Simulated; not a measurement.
Two structures of CH$_{3}$FO$_{2}$S, singlet, reached by relaxing down either side of one saddle point (PBE0-D4/def2-TZVP). Energies are electronic, without zero-point energy. Computed with an electronic-structure code (basis: def2-TZVPP and def2-QZVPP); correlated methods freeze the cores. Extrapolation: Hartree–Fock as exp(−7.88 √X), correlation as X^−2.97. First:

```
8
angstrom
H 0.0316 0.5025 1.1121
O -0.5228 -0.2458 0.7790
C -0.2523 -0.4792 -0.4814
O -0.9667 -1.4689 -0.9713
S 0.8421 0.3268 -1.4191
H 1.2671 1.4583 0.1627
F 1.1472 1.7184 1.0931
H -1.5463 -1.8119 -0.2752
```

Second:

| atom | x (Å) | y (Å) | z (Å) |
| --- | --- | --- | --- |
| H1 | 0.3277 | 0.9603 | 1.4289 |
| O2 | -0.5329 | -0.2568 | 0.7783 |
| C3 | -0.3092 | -0.5016 | -0.3869 |
| O4 | -0.9352 | -1.4676 | -1.0499 |
| S5 | 0.8339 | 0.3127 | -1.4313 |
| H6 | 1.2336 | 1.1594 | -0.4605 |
| F7 | 0.9353 | 1.6795 | 1.5539 |
| H8 | -1.5533 | -1.8859 | -0.4325 |

Which bonds change from the first to the second?

CH₂O₂S ([OH][C]([OH])[S]) + HF → CH₂O₂S ([O][C]([OH])[SH]) + HF; bonds formed: H1–F7, S5–H6; bonds broken: H1–O2, H6–F7.

Give the saddle point's structure and its height above each. (To be estimated.)

The calculation gives: 0.405 eV above the first and 0.670 eV above the second (CCSD(T) at an estimated basis limit (MP2 extrapolated from triple and quadruple zeta, plus CCSD(T) − MP2 in triple zeta)).
```
atom    x (Å)    y (Å)    z (Å)
  H1   0.1678   0.6643   1.1416
  O2  -0.4986  -0.2036   0.8161
  C3  -0.2507  -0.4435  -0.4006
  O4  -0.9193  -1.4183  -0.9745
  S5   0.8801   0.4027  -1.3376
  H6   1.1548   1.2428  -0.0568
  F7   0.9853   1.5551   1.1276
  H8  -1.5193  -1.7994  -0.3159
```

No T1 diagnostic of these runs exceeds 0.016.

Labels in which every atom is bracketed show which atoms are joined, not bond orders.

For scale, one of the runs: CCSD(T)/def2-TZVPP, 208 basis functions, launched by `dft run in.yaml --threads 4 --pin off --events-out ev --progress --plain --max-ram 9574MiB`. Time: 91 s of wall clock on 4 CPU threads of an Arm Neoverse V1; the host was shared. Peak host memory: 3 GiB.
